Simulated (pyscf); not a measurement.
## Routes from H₂C=C•–OH (SMILES C=[C]O)

Candidate steps break at most two bonds and form at most two. Each was searched with GFN2-xTB (tblite) first. PySCF, gas phase, ωB97X-D3(BJ)/def2-SVP geometries. Energies: ωB97M-D3(BJ)/def2-TZVP, kcal/mol, from the reactant's lowest minimum found, doublet surface; ΔG‡ with ideal gas, 1 atm, RRHO with modes under 100 cm⁻¹ raised to 100, one conformer, R ln 2 for chiral ones without a mode under 150 cm⁻¹.

| products | type | ΔE‡ | ΔE | ΔG‡ 298 K | ΔG‡ 900 K | ν‡ (cm⁻¹) |
|---|---|---|---|---|---|---|
| H₂C=C=O + H• | bond scission | 33.2 | +15.9 | 27.3 | 27.1 | 1869i |
| H₃C–C•=O | hydrogen shift | 62.2 | -31.7 | 58.1 | 59.7 | 2619i |
| •C≡CH + H₂O | elimination | 78.1 | +60.6 | 74.0 | 74.2 | 1737i |

Row 1: On the reactant side the descent ends in a point that may be a rotor saddle (no frequency run), 3.2 kcal/mol over the lowest minimum found and 32.1 kcal/mol under the saddle at ωB97X-D3(BJ)/def2-TZVP. Row 3: On the product side the descent ends in a complex, 6.4 kcal/mol under the separated species and 23.5 kcal/mol under the saddle at ωB97X-D3(BJ)/def2-TZVP. 

Plain bond fissions and candidates not yet searched are not listed, and one of them may be faster. Each barrier is that of the saddle found; lower ones may exist. C₂H has a Π state close over its Σ ground state, and the state reached was not checked.
